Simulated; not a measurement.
Basis-set extrapolation for `CCC(Cl)Cl` (PBE0-D4/def2-TZVP geometry, frozen core). Multiplicity 1, RHF reference.

```tsv
	def2-TZVPP	def2-QZVPP
HF	-1036.164501	-1036.195386
MP2 correlation	-0.906528	-0.979163
CCSD(T) correlation	-1.005896	not run
```

Energies in hartree. Use E(X) = E(∞) + A·exp(−7.88·√X) for Hartree–Fock and E(X) = E(∞) + B·X^(−2.97) for correlation, with X = 3 and 4, and add CCSD(T) minus MP2 of the smaller set to the MP2 limit.

What is the CCSD(T) energy at the basis-set limit?

HF limit: -1036.195386 + (-0.030885) × 0.13774 = -1036.19964. MP2 limit: -0.979163 + (-0.072635) × 0.74074 = -1.03297. Higher-order term: -1.005896 − (-0.906528) = -0.09937. Total: -1037.33198 hartree, 101.4 kcal/mol below CCSD(T)/def2-TZVPP.

Wall times of runs on this molecule (11 atoms): PBE0-D4/def2-TZVPP single point, 3.3 s; PBE0-D4/def2-TZVP vibrational analysis, 2.7 min. They ran on 4 threads of Arm Neoverse V1. The hosts were shared, and the program was a development build.
